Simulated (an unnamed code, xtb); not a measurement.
# Loss of H2: C2H5Al → C2H3Al + H2

Species: C2H5Al `C=[CH][AlH2]`, singlet; C2H3Al (ethynylalumane) `C#[C][AlH2]`, singlet; H2 (hydrogen), singlet. 

Shapes, held fixed at every level: PBE0-D4/def2-TZVP. Programs: unnamed code, xtb 6.7.1. The zero-point and thermal change to 298 K, harmonic and unscaled (PBE0-D4/def2-TZVP), is -26.5 kJ/mol.

Estimate ΔH(298 K) of this reaction.

The highest level, CCSD(T)/CBS estimate, gives ΔH(298 K) = +122.8 kJ/mol; the levels span -121.7 to +146.7. They disagree on the sign: 8 of 9 are positive. GFN0-xTB strays far from the other rows. The column of differences is taken from that level and isn't an error. No measured value is set beside it here. The CBS estimate extrapolates MP2 from def2-TZVPP and def2-QZVPP and adds CCSD(T) − MP2 in the triple-zeta set, cores frozen; for H2 it overshoots the exact energy by about 1 mEh. Core time is wall time times threads, on shared x86 and Arm servers, and rough.

```tsv
level	kind	ΔH(298 K) (kJ/mol)	less CCSD(T)/CBS estimate	core time (sum over the molecules)
GFN0-xTB	semi-empirical	-121.7	-244.5	–
HF/def2-SVP	Hartree–Fock	+138.7	+15.9	–
B3LYP-D4/def2-TZVPP	global hybrid	+129.6	+6.8	12 s
r2SCAN0-D4/def2-TZVPP	global hybrid	+146.7	+23.9	18 s
wB97M-V/def2-TZVPP	range-separated hybrid	+132.6	+9.8	39 s
wB97X-V/def2-TZVPP	range-separated hybrid	+141.0	+18.2	29 s
MP2/def2-TZVPP	perturbation theory	+114.6	-8.2	–
CCSD(T)/def2-SVP	coupled cluster or CI	+133.2	+10.4	4.7 s
CCSD(T)/CBS estimate	coupled cluster or CI	+122.8	0.0	2.1 min
```

Time and hardware: 31 of the runs behind this, on 1 to 2 threads of Intel Xeon 6975P-C (Granite Rapids) or Intel Xeon Platinum 8259CL (Skylake/Cascade Lake), where recorded. For example: PBE0-D4/def2-TZVP vibrational analysis in the unnamed code (3 runs, 2 to 8 atoms), 0.15 s to 1.8 min each on 2 threads. Each time covers all that its run computed. Some hosts were shared, and the unnamed code was a development build.
